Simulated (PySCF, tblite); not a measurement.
# AsH₅Se, a complex of two parts: NMR shifts, interaction energy, infrared bands, spin-spin couplings and electronic excitations, part 2 of 3

tblite 0.8.0 and PySCF 2.14.0. Atoms count from 0, parts from 1. The steps go on from the part before.

## (5) Coupled-cluster interaction energy: CCSD(T) and MP2

What the job is given:

```
{"job": {"kind": "intercc", "basis": "aug-cc-pVDZ", "basis_mid": "aug-cc-pVTZ", "basis_large": "aug-cc-pVQZ"}, "charge": 0, "multiplicity": 1, "parts": [{"atoms": "0-2", "charge": 0, "multiplicity": 1}, {"atoms": "3-6", "charge": 0, "multiplicity": 1}]}
Se     0.472832    -0.291297     0.602243
H     -0.325680     0.900241     0.909778
H     -0.124843    -0.380733    -0.736199
As    -1.522593    -0.349742    -3.531544
H     -2.342806    -0.065468    -2.281158
H     -0.822547    -1.528881    -2.870352
H     -0.426994     0.614894    -3.100492
```

With the program's defaults for keys left out, this is: CCSD(T)/aug-cc-pVDZ and MP2/aug-cc-pVTZ, aug-cc-pVQZ counterpoise interaction energy, frozen core, gas phase.

The program printed:

```text
part 1, own basis, geometry of the cluster
final grid: 23824 points
cycle   1  E = -2401.0314340897  dE = -1.033e+00  |g| = 1.953e-01  |ddm| = 2.957e+00
cycle   2  E = -2401.0472303501  dE = -1.580e-02  |g| = 6.250e-02  |ddm| = 4.040e-01
cycle   3  E = -2401.0487024309  dE = -1.472e-03  |g| = 1.784e-02  |ddm| = 1.109e-01
cycle   4  E = -2401.0489487103  dE = -2.463e-04  |g| = 5.072e-03  |ddm| = 4.353e-02
cycle   5  E = -2401.0489653339  dE = -1.662e-05  |g| = 1.739e-03  |ddm| = 1.151e-02
cycle   6  E = -2401.0489669902  dE = -1.656e-06  |g| = 3.034e-04  |ddm| = 4.066e-03
cycle   7  E = -2401.0489670765  dE = -8.638e-08  |g| = 4.169e-05  |ddm| = 1.109e-03
cycle   8  E = -2401.0489670783  dE = -1.723e-09  |g| = 9.380e-06  |ddm| = 1.421e-04
cycle   9  E = -2401.0489670783  dE = -6.685e-11  |g| = 1.742e-06  |ddm| = 3.677e-05
converged SCF energy = -2401.0489670783

part 2, own basis, geometry of the cluster
final grid: 29192 points
cycle   1  E = -2235.9593433338  dE = -9.891e-01  |g| = 1.726e-01  |ddm| = 3.530e+00
cycle   2  E = -2235.9719513227  dE = -1.261e-02  |g| = 6.227e-02  |ddm| = 3.456e-01
cycle   3  E = -2235.9732786267  dE = -1.327e-03  |g| = 2.231e-02  |ddm| = 1.265e-01
cycle   4  E = -2235.9735501821  dE = -2.716e-04  |g| = 4.664e-03  |ddm| = 5.335e-02
cycle   5  E = -2235.9735671100  dE = -1.693e-05  |g| = 1.333e-03  |ddm| = 1.305e-02
cycle   6  E = -2235.9735686839  dE = -1.574e-06  |g| = 2.077e-04  |ddm| = 5.223e-03
cycle   7  E = -2235.9735687174  dE = -3.350e-08  |g| = 2.958e-05  |ddm| = 8.821e-04
cycle   8  E = -2235.9735687179  dE = -4.984e-10  |g| = 4.443e-06  |ddm| = 1.092e-04
converged SCF energy = -2235.9735687179

part 1, own basis, relaxed alone
final grid: 23824 points
cycle   1  E = -2401.0314641961  dE = -1.032e+00  |g| = 1.953e-01  |ddm| = 2.957e+00
cycle   2  E = -2401.0472597670  dE = -1.580e-02  |g| = 6.246e-02  |ddm| = 4.041e-01
cycle   3  E = -2401.0487298235  dE = -1.470e-03  |g| = 1.782e-02  |ddm| = 1.108e-01
cycle   4  E = -2401.0489757008  dE = -2.459e-04  |g| = 5.054e-03  |ddm| = 4.350e-02
cycle   5  E = -2401.0489922558  dE = -1.655e-05  |g| = 1.735e-03  |ddm| = 1.150e-02
cycle   6  E = -2401.0489938935  dE = -1.638e-06  |g| = 3.031e-04  |ddm| = 4.042e-03
cycle   7  E = -2401.0489939797  dE = -8.614e-08  |g| = 4.176e-05  |ddm| = 1.107e-03
cycle   8  E = -2401.0489939814  dE = -1.721e-09  |g| = 9.377e-06  |ddm| = 1.425e-04
cycle   9  E = -2401.0489939815  dE = -9.504e-11  |g| = 1.734e-06  |ddm| = 3.678e-05
converged SCF energy = -2401.0489939815

part 2, own basis, relaxed alone
final grid: 29192 points
cycle   1  E = -2235.9593461110  dE = -9.884e-01  |g| = 1.726e-01  |ddm| = 3.530e+00
cycle   2  E = -2235.9719493975  dE = -1.260e-02  |g| = 6.227e-02  |ddm| = 3.459e-01
cycle   3  E = -2235.9732765208  dE = -1.327e-03  |g| = 2.231e-02  |ddm| = 1.266e-01
cycle   4  E = -2235.9735481179  dE = -2.716e-04  |g| = 4.664e-03  |ddm| = 5.337e-02
cycle   5  E = -2235.9735650518  dE = -1.693e-05  |g| = 1.333e-03  |ddm| = 1.306e-02
cycle   6  E = -2235.9735666261  dE = -1.574e-06  |g| = 2.077e-04  |ddm| = 5.225e-03
cycle   7  E = -2235.9735666595  dE = -3.344e-08  |g| = 2.958e-05  |ddm| = 8.816e-04
cycle   8  E = -2235.9735666600  dE = -4.848e-10  |g| = 4.440e-06  |ddm| = 1.092e-04
converged SCF energy = -2235.9735666600

cluster
final grid: 8000 points
cycle   1  E = -4637.0207477170  dE = -8.372e-04  |g| = 8.152e-03  |ddm| = 3.102e-01
cycle   2  E = -4637.0207908652  dE = -4.315e-05  |g| = 2.369e-03  |ddm| = 3.716e-02
cycle   3  E = -4637.0207945539  dE = -3.689e-06  |g| = 9.900e-04  |ddm| = 1.012e-02
cycle   4  E = -4637.0207949462  dE = -3.923e-07  |g| = 2.120e-04  |ddm| = 3.224e-03
cycle   5  E = -4637.0207949858  dE = -3.956e-08  |g| = 6.670e-05  |ddm| = 8.154e-04
cycle   6  E = -4637.0207949901  dE = -4.391e-09  |g| = 1.296e-05  |ddm| = 2.664e-04
cycle   7  E = -4637.0207949903  dE = -1.619e-10  |g| = 3.614e-06  |ddm| = 5.480e-05
converged SCF energy = -4637.0207949903

part 1 in the basis of the cluster
final grid: 8000 points
cycle   1  E = -2401.0489894742  dE = -2.248e-05  |g| = 8.249e-04  |ddm| = 2.763e-01
cycle   2  E = -2401.0489896863  dE = -2.122e-07  |g| = 1.398e-04  |ddm| = 2.772e-02
cycle   3  E = -2401.0489896911  dE = -4.774e-09  |g| = 5.196e-05  |ddm| = 3.692e-03
cycle   4  E = -2401.0489896914  dE = -2.965e-10  |g| = 4.181e-06  |ddm| = 4.065e-04
converged SCF energy = -2401.0489896914

part 2 in the basis of the cluster
final grid: 8000 points
cycle   1  E = -2235.9735918841  dE = -2.176e-05  |g| = 8.363e-04  |ddm| = 1.523e-01
cycle   2  E = -2235.9735921042  dE = -2.201e-07  |g| = 1.444e-04  |ddm| = 1.186e-02
cycle   3  E = -2235.9735921095  dE = -5.236e-09  |g| = 5.868e-05  |ddm| = 1.558e-03
cycle   4  E = -2235.9735921098  dE = -3.729e-10  |g| = 4.642e-06  |ddm| = 2.025e-04
converged SCF energy = -2235.9735921098

Interaction energy (kcal/mol)
  counterpoise       -1.028
  uncorrected        -2.296
  dispersion part     0.000
  deformation         0.024
  binding            -1.004

Decomposition of the uncorrected value (kcal/mol)
  electrostatic      -0.968
  Pauli               2.616
  orbital            -0.555
  dispersion          0.000
  correlation        -3.389

Charge of each part in the cluster: -0.004 0.004
part 1, own basis, geometry of the cluster
final grid: 23824 points
cycle   1  E = -2401.0342688958  dE = -1.042e+00  |g| = 2.186e-01  |ddm| = 6.817e+00
cycle   2  E = -2401.0504329343  dE = -1.616e-02  |g| = 7.925e-02  |ddm| = 5.747e-01
cycle   3  E = -2401.0519943337  dE = -1.561e-03  |g| = 1.943e-02  |ddm| = 1.944e-01
cycle   4  E = -2401.0522737090  dE = -2.794e-04  |g| = 4.975e-03  |ddm| = 5.801e-02
cycle   5  E = -2401.0522955769  dE = -2.187e-05  |g| = 1.680e-03  |ddm| = 1.833e-02
cycle   6  E = -2401.0522965004  dE = -9.235e-07  |g| = 3.834e-04  |ddm| = 5.133e-03
cycle   7  E = -2401.0522966168  dE = -1.164e-07  |g| = 5.556e-05  |ddm| = 1.376e-03
cycle   8  E = -2401.0522966198  dE = -2.965e-09  |g| = 1.348e-05  |ddm| = 2.471e-04
cycle   9  E = -2401.0522966200  dE = -1.769e-10  |g| = 3.229e-06  |ddm| = 6.282e-05
converged SCF energy = -2401.0522966200

part 2, own basis, geometry of the cluster
final grid: 29192 points
cycle   1  E = -2235.9624113434  dE = -9.956e-01  |g| = 1.949e-01  |ddm| = 7.679e+00
cycle   2  E = -2235.9753023770  dE = -1.289e-02  |g| = 8.484e-02  |ddm| = 4.830e-01
cycle   3  E = -2235.9767309084  dE = -1.429e-03  |g| = 2.660e-02  |ddm| = 2.186e-01
cycle   4  E = -2235.9770930946  dE = -3.622e-04  |g| = 5.820e-03  |ddm| = 7.316e-02
cycle   5  E = -2235.9771172774  dE = -2.418e-05  |g| = 1.642e-03  |ddm| = 2.496e-02
cycle   6  E = -2235.9771196460  dE = -2.369e-06  |g| = 2.702e-04  |ddm| = 7.335e-03
cycle   7  E = -2235.9771197044  dE = -5.847e-08  |g| = 3.815e-05  |ddm| = 1.333e-03
cycle   8  E = -2235.9771197052  dE = -7.603e-10  |g| = 5.798e-06  |ddm| = 1.737e-04
converged SCF energy = -2235.9771197052

part 1, own basis, relaxed alone
final grid: 23824 points
cycle   1  E = -2401.0343003572  dE = -1.041e+00  |g| = 2.187e-01  |ddm| = 6.819e+00
cycle   2  E = -2401.0504636424  dE = -1.616e-02  |g| = 7.922e-02  |ddm| = 5.748e-01
cycle   3  E = -2401.0520231268  dE = -1.559e-03  |g| = 1.944e-02  |ddm| = 1.946e-01
cycle   4  E = -2401.0523021672  dE = -2.790e-04  |g| = 4.978e-03  |ddm| = 5.797e-02
cycle   5  E = -2401.0523239843  dE = -2.182e-05  |g| = 1.694e-03  |ddm| = 1.832e-02
cycle   6  E = -2401.0523249197  dE = -9.353e-07  |g| = 3.824e-04  |ddm| = 5.165e-03
cycle   7  E = -2401.0523250363  dE = -1.167e-07  |g| = 5.563e-05  |ddm| = 1.376e-03
cycle   8  E = -2401.0523250393  dE = -2.981e-09  |g| = 1.349e-05  |ddm| = 2.473e-04
cycle   9  E = -2401.0523250395  dE = -1.601e-10  |g| = 3.222e-06  |ddm| = 6.289e-05
converged SCF energy = -2401.0523250395

part 2, own basis, relaxed alone
final grid: 29192 points
cycle   1  E = -2235.9624148296  dE = -9.948e-01  |g| = 1.949e-01  |ddm| = 7.682e+00
cycle   2  E = -2235.9753011346  dE = -1.289e-02  |g| = 8.484e-02  |ddm| = 4.828e-01
cycle   3  E = -2235.9767294979  dE = -1.428e-03  |g| = 2.660e-02  |ddm| = 2.187e-01
cycle   4  E = -2235.9770917367  dE = -3.622e-04  |g| = 5.820e-03  |ddm| = 7.317e-02
cycle   5  E = -2235.9771159236  dE = -2.419e-05  |g| = 1.642e-03  |ddm| = 2.495e-02
cycle   6  E = -2235.9771182933  dE = -2.370e-06  |g| = 2.701e-04  |ddm| = 7.334e-03
cycle   7  E = -2235.9771183517  dE = -5.837e-08  |g| = 3.815e-05  |ddm| = 1.332e-03
cycle   8  E = -2235.9771183524  dE = -7.644e-10  |g| = 5.795e-06  |ddm| = 1.736e-04
converged SCF energy = -2235.9771183524

cluster
final grid: 8000 points
cycle   1  E = -4637.0275874387  dE = -8.418e-04  |g| = 8.398e-03  |ddm| = 2.391e-01
cycle   2  E = -4637.0276325403  dE = -4.510e-05  |g| = 2.465e-03  |ddm| = 2.936e-02
cycle   3  E = -4637.0276363544  dE = -3.814e-06  |g| = 1.113e-03  |ddm| = 9.693e-03
cycle   4  E = -4637.0276367804  dE = -4.260e-07  |g| = 2.538e-04  |ddm| = 3.450e-03
cycle   5  E = -4637.0276368246  dE = -4.418e-08  |g| = 8.318e-05  |ddm| = 1.116e-03
cycle   6  E = -4637.0276368313  dE = -6.659e-09  |g| = 1.640e-05  |ddm| = 3.983e-04
cycle   7  E = -4637.0276368315  dE = -2.310e-10  |g| = 5.172e-06  |ddm| = 8.232e-05
converged SCF energy = -4637.0276368315

part 1 in the basis of the cluster
final grid: 8000 points
cycle   1  E = -2401.0523006002  dE = -3.833e-06  |g| = 3.018e-04  |ddm| = 1.292e-01
cycle   2  E = -2401.0523006374  dE = -3.724e-08  |g| = 3.973e-05  |ddm| = 1.161e-02
cycle   3  E = -2401.0523006383  dE = -8.345e-10  |g| = 1.122e-05  |ddm| = 1.564e-03
converged SCF energy = -2401.0523006383

part 2 in the basis of the cluster
final grid: 8000 points
cycle   1  E = -2235.9771260316  dE = -5.057e-06  |g| = 3.865e-04  |ddm| = 1.702e-01
cycle   2  E = -2235.9771260758  dE = -4.425e-08  |g| = 4.212e-05  |ddm| = 1.581e-02
cycle   3  E = -2235.9771260765  dE = -6.939e-10  |g| = 7.750e-06  |ddm| = 1.898e-03
converged SCF energy = -2235.9771260765

Interaction energy (kcal/mol)
  counterpoise       -1.113
  uncorrected        -2.177
  dispersion part     0.000
  deformation         0.032
  binding            -1.082

Decomposition of the uncorrected value (kcal/mol)
  electrostatic      -0.965
  Pauli               2.642
  orbital            -0.559
  dispersion          0.000
  correlation        -3.295

Charge of each part in the cluster: -0.004 0.004
part 1 in the basis of the cluster: E(HF) = -2400.974682774  E2 = -0.156523980  E(CCSD corr) = -0.177007100  (T) = -0.005030472
part 2 in the basis of the cluster: E(HF) = -2235.900320370  E2 = -0.153859932  E(CCSD corr) = -0.180914081  (T) = -0.005284944
cluster: E(HF) = -4636.873190706  E2 = -0.313308868  E(CCSD corr) = -0.360189236  (T) = -0.010696793

Counterpoise interaction energy (kcal/mol)
  hf_small                   1.137
  mp2_small                 -0.698
  ccsd_small                -0.286
  ccsdt_small               -0.525
  hf_large                   1.123
  mp2_large                 -1.113
  hf_middle                  1.121
  mp2_middle                -1.028
  scs_mp2_large             -0.619
  mp2_limit                 -1.177
  ccsdt_less_mp2             0.173
  ccsdt_limit_estimate      -1.005
  bsse_mp2_large             1.064
```

It took 4.7 min on 1 thread of Arm Neoverse V2, shared host; peak memory 1.9 GiB.

Contacts at this geometry (a selection, picked against the atoms' radii; other short pairs can be missing):

| atoms | distance (Å) | kind (by distance and angle) | angle (°) |
| --- | --- | --- | --- |
| H2···As3 | 3.12 | at van der Waals distance | – |

Differences are taken before rounding.

| method | interaction energy (kcal/mol) | from CCSD(T), limit estimate (kcal/mol) |
| --- | --- | --- |
| HF/aug-cc-pVDZ | 1.14 | +2.14 |
| MP2/aug-cc-pVDZ | -0.70 | +0.31 |
| CCSD/aug-cc-pVDZ | -0.29 | +0.72 |
| CCSD(T)/aug-cc-pVDZ | -0.53 | +0.48 |
| HF/aug-cc-pVQZ | 1.12 | +2.13 |
| MP2/aug-cc-pVQZ | -1.11 | -0.11 |
| SCS-MP2/aug-cc-pVQZ | -0.62 | +0.39 |
| MP2, extrapolated | -1.18 | -0.17 |
| CCSD(T), limit estimate | -1.00 | 0 |

## (6) Harmonic vibrations: PBE0-D3(BJ)/def2-TZVPD

What the job is given:

```
{"job": {"kind": "irdft", "xc": "PBE0", "basis": "def2-TZVPD", "disp": "d3bj", "grid": 3}, "charge": 0, "multiplicity": 1, "parts": [{"atoms": "0-2", "charge": 0, "multiplicity": 1}, {"atoms": "3-6", "charge": 0, "multiplicity": 1}]}
Se     0.472832    -0.291297     0.602243
H     -0.325680     0.900241     0.909778
H     -0.124843    -0.380733    -0.736199
As    -1.522593    -0.349742    -3.531544
H     -2.342806    -0.065468    -2.281158
H     -0.822547    -1.528881    -2.870352
H     -0.426994     0.614894    -3.100492
```

Method: PBE0-D3(BJ)/def2-TZVPD harmonic vibrations by differences of gradients, gas phase.

The program printed:

```text
coarse grid: 27024 points
cycle   1  E = -4639.8353638352  dE = -1.822e+00  |g| = 4.390e-01  |ddm| = 1.892e+00
cycle   2  E = -4639.8429927374  dE = -7.629e-03  |g| = 3.388e-01  |ddm| = 4.201e-01
cycle   3  E = -4639.8524431027  dE = -9.450e-03  |g| = 3.490e-02  |ddm| = 1.897e-01
cycle   4  E = -4639.8525841930  dE = -1.411e-04  |g| = 5.836e-03  |ddm| = 2.960e-02
cycle   5  E = -4639.8525878695  dE = -3.676e-06  |g| = 1.846e-03  |ddm| = 5.385e-03
final grid: 89888 points
cycle   6  E = -4639.8526062444  dE = -3.798e-07  |g| = 1.689e-03  |ddm| = 4.296e-03
cycle   7  E = -4639.8526063647  dE = -1.203e-07  |g| = 1.585e-03  |ddm| = 2.331e-03
cycle   8  E = -4639.8526067727  dE = -4.080e-07  |g| = 1.226e-04  |ddm| = 1.091e-03
cycle   9  E = -4639.8526067749  dE = -2.150e-09  |g| = 1.941e-05  |ddm| = 9.753e-05
cycle  10  E = -4639.8526067750  dE = -5.366e-11  |g| = 1.876e-06  |ddm| = 1.538e-05
converged SCF energy = -4639.8526067750

mode    cm-1     km/mol
  1      39.2      1.94
  2      41.3      2.08
  3      54.1      3.72
  4      87.2      2.27
  5     109.3      1.22
  6     136.0      0.01
  7     920.3     25.81
  8    1018.1     12.54
  9    1019.6     12.47
 10    1057.3      6.20
 11    2211.6     89.00
 12    2225.4     80.02
 13    2226.6     77.65
 14    2441.5     10.24
 15    2463.6      7.22
```

Wall time 7.7 min (1 thread of Arm Neoverse V2, shared host); peak memory 0.75 GiB.

The strongest bands and the atoms that carry them:

| cm⁻¹ | km/mol | atoms |
| --- | --- | --- |
| 920 | 25.8 | H4 33 %, H5 32 %, H6 32 % |
| 1018 | 12.5 | H5 45 %, H4 37 %, H6 17 % |
| 1020 | 12.5 | H6 50 %, H4 28 %, H5 21 % |
| 2212 | 89.0 | H5 40 %, H6 30 %, H4 30 % |
| 2225 | 80.0 | H5 59 %, H4 24 %, H6 16 % |
| 2227 | 77.7 | H6 53 %, H4 45 % |

Strongest bands of the parts alone (cm⁻¹, km/mol): part 1: 1058 (3), 2454 (7), 2468 (6); part 2: 2214 (69), 2228 (97), 2228 (96).

On forming the cluster at 298.15 K and 1 atm (harmonic, kcal/mol): zero-point energy +0.64, all enthalpy terms beyond the electronic energy +1.21, −TΔS +5.06.

## (7) Spin-spin couplings: B3LYP/pcSseg-1+pcJ-1

What the job is given:

```
{"job": {"kind": "j", "xc": "B3LYP", "basis": "pcJ-1"}, "charge": 0, "multiplicity": 1, "parts": [{"atoms": "0-2", "charge": 0, "multiplicity": 1}, {"atoms": "3-6", "charge": 0, "multiplicity": 1}]}
Se     0.472832    -0.291297     0.602243
H     -0.325680     0.900241     0.909778
H     -0.124843    -0.380733    -0.736199
As    -1.522593    -0.349742    -3.531544
H     -2.342806    -0.065468    -2.281158
H     -0.822547    -1.528881    -2.870352
H     -0.426994     0.614894    -3.100492
```

Level: B3LYP/pcJ-1 As:pcSseg-1 Se:pcSseg-1 indirect spin-spin coupling, non-relativistic, gas phase.

The program printed:

```text
coarse grid: 27024 points
cycle   1  E = -4639.9881528860  dE = -2.036e+00  |g| = 9.875e-01  |ddm| = 2.077e+00
cycle   2  E = -4639.9994816822  dE = -1.133e-02  |g| = 6.259e-01  |ddm| = 4.260e-01
cycle   3  E = -4640.0196079950  dE = -2.013e-02  |g| = 1.158e-01  |ddm| = 2.886e-01
cycle   4  E = -4640.0205751606  dE = -9.672e-04  |g| = 2.443e-02  |ddm| = 1.012e-01
cycle   5  E = -4640.0206643206  dE = -8.916e-05  |g| = 2.358e-03  |ddm| = 2.630e-02
cycle   6  E = -4640.0206658764  dE = -1.556e-06  |g| = 2.830e-04  |ddm| = 3.127e-03
final grid: 53008 points
cycle   7  E = -4640.0205872145  dE = -4.324e-08  |g| = 2.280e-04  |ddm| = 1.082e-03
cycle   8  E = -4640.0205872176  dE = -3.100e-09  |g| = 2.202e-04  |ddm| = 5.543e-04
cycle   9  E = -4640.0205872317  dE = -1.411e-08  |g| = 1.376e-05  |ddm| = 2.428e-04
cycle  10  E = -4640.0205872317  dE = -3.365e-11  |g| = 2.482e-06  |ddm| = 1.897e-05
converged SCF energy = -4640.0205872317

Indirect spin-spin couplings (Hz)
  i      j    bonds     total        FC       PSO       DSO        SD
  1 H    2 H    2    -11.640   -11.656     1.191    -1.292     0.118
  1 H    4 H   99      0.994    -0.029    -0.451     1.472     0.002
  1 H    5 H   99     -0.249    -0.066     0.159    -0.340    -0.002
  1 H    6 H   99      0.657    -0.049    -0.286     0.993    -0.001
  2 H    4 H   99      1.697    -0.827    -1.257     3.788    -0.008
  2 H    5 H   99      1.787    -1.190    -1.527     4.512    -0.008
  2 H    6 H   99      1.728    -1.108    -1.433     4.278    -0.010
  4 H    5 H    2    -12.472   -12.091     0.759    -1.248     0.108
  4 H    6 H    2    -12.489   -12.093     0.762    -1.266     0.108
  5 H    6 H    2    -12.392   -12.011     0.760    -1.249     0.109

== part 1 alone, relaxed ==
coarse grid: 12280 points
cycle   1  E = -2402.5236350437  dE = -1.065e+00  |g| = 6.876e-01  |ddm| = 1.383e+00
cycle   2  E = -2402.5317429265  dE = -8.108e-03  |g| = 3.703e-01  |ddm| = 2.989e-01
cycle   3  E = -2402.5391284308  dE = -7.386e-03  |g| = 6.049e-02  |ddm| = 1.410e-01
cycle   4  E = -2402.5393834296  dE = -2.550e-04  |g| = 8.827e-03  |ddm| = 3.950e-02
cycle   5  E = -2402.5393993565  dE = -1.593e-05  |g| = 1.551e-03  |ddm| = 1.351e-02
cycle   6  E = -2402.5394001311  dE = -7.746e-07  |g| = 1.501e-04  |ddm| = 1.878e-03
final grid: 23824 points
cycle   7  E = -2402.5393852098  dE = -5.354e-09  |g| = 1.066e-04  |ddm| = 3.222e-04
cycle   8  E = -2402.5393852113  dE = -1.412e-09  |g| = 9.435e-05  |ddm| = 2.093e-04
cycle   9  E = -2402.5393852130  dE = -1.707e-09  |g| = 8.631e-06  |ddm| = 7.845e-05
cycle  10  E = -2402.5393852130  dE = -2.274e-12  |g| = 6.392e-07  |ddm| = 6.844e-06
converged SCF energy = -2402.5393852130

Indirect spin-spin couplings (Hz)
  i      j    bonds     total        FC       PSO       DSO        SD
  1 H    2 H    2    -11.696   -11.473     1.364    -1.710     0.122

== part 2 alone, relaxed ==
coarse grid: 14752 points
cycle   1  E = -2237.4647213846  dE = -9.811e-01  |g| = 7.075e-01  |ddm| = 1.504e+00
cycle   2  E = -2237.4685202099  dE = -3.799e-03  |g| = 5.010e-01  |ddm| = 2.925e-01
cycle   3  E = -2237.4809508078  dE = -1.243e-02  |g| = 8.150e-02  |ddm| = 2.278e-01
cycle   4  E = -2237.4815035110  dE = -5.527e-04  |g| = 1.415e-02  |ddm| = 8.951e-02
cycle   5  E = -2237.4815630629  dE = -5.955e-05  |g| = 9.992e-04  |ddm| = 2.426e-02
cycle   6  E = -2237.4815634488  dE = -3.860e-07  |g| = 1.677e-04  |ddm| = 1.308e-03
final grid: 29192 points
cycle   7  E = -2237.4815496771  dE = -5.674e-09  |g| = 1.508e-04  |ddm| = 4.651e-04
cycle   8  E = -2237.4815496777  dE = -6.244e-10  |g| = 1.783e-04  |ddm| = 3.421e-04
cycle   9  E = -2237.4815496808  dE = -3.126e-09  |g| = 1.169e-05  |ddm| = 1.439e-04
cycle  10  E = -2237.4815496809  dE = -3.411e-11  |g| = 8.808e-07  |ddm| = 1.702e-05
converged SCF energy = -2237.4815496809

Indirect spin-spin couplings (Hz)
  i      j    bonds     total        FC       PSO       DSO        SD
  1 H    2 H    2    -13.032   -12.442     0.854    -1.553     0.109
  1 H    3 H    2    -13.030   -12.440     0.854    -1.553     0.109
  2 H    3 H    2    -13.032   -12.442     0.854    -1.553     0.109
```

Run time: 15 s. Hardware: 1 thread of Arm Neoverse V2, shared host; peak memory 0.82 GiB.

A choice of the couplings up to four bonds, sorted by the number of bonds; isotopes 1H:

| pair | bonds | J (Hz) | Fermi contact (Hz) |
| --- | --- | --- | --- |
| H4–H6 | 2 | -12.5 | -12.1 |
| H4–H5 | 2 | -12.5 | -12.1 |
| H5–H6 | 2 | -12.4 | -12.0 |
| H1–H2 | 2 | -11.6 | -11.7 |

The response was solved for the nuclei of H alone, so couplings that need other nuclei can be missing.

Quadrupole couplings from the field gradients of the same density:

| atom | isotope | eQq/h (MHz) | η |
| --- | --- | --- | --- |
| As3 | 75As | -178.2 | 0.01 |

What binding changes (parts relaxed alone, same level, their own basis):

| pair | alone (Hz) | in the cluster | change (Hz) |
| --- | --- | --- | --- |
| H5–H6 | -13.0 | -12.4 | +0.6 |
| H4–H5 | -13.0 | -12.5 | +0.6 |
| H4–H6 | -13.0 | -12.5 | +0.5 |
| H1–H2 | -11.7 | -11.6 | +0.1 |

(Part 2 of 3 ends here.)
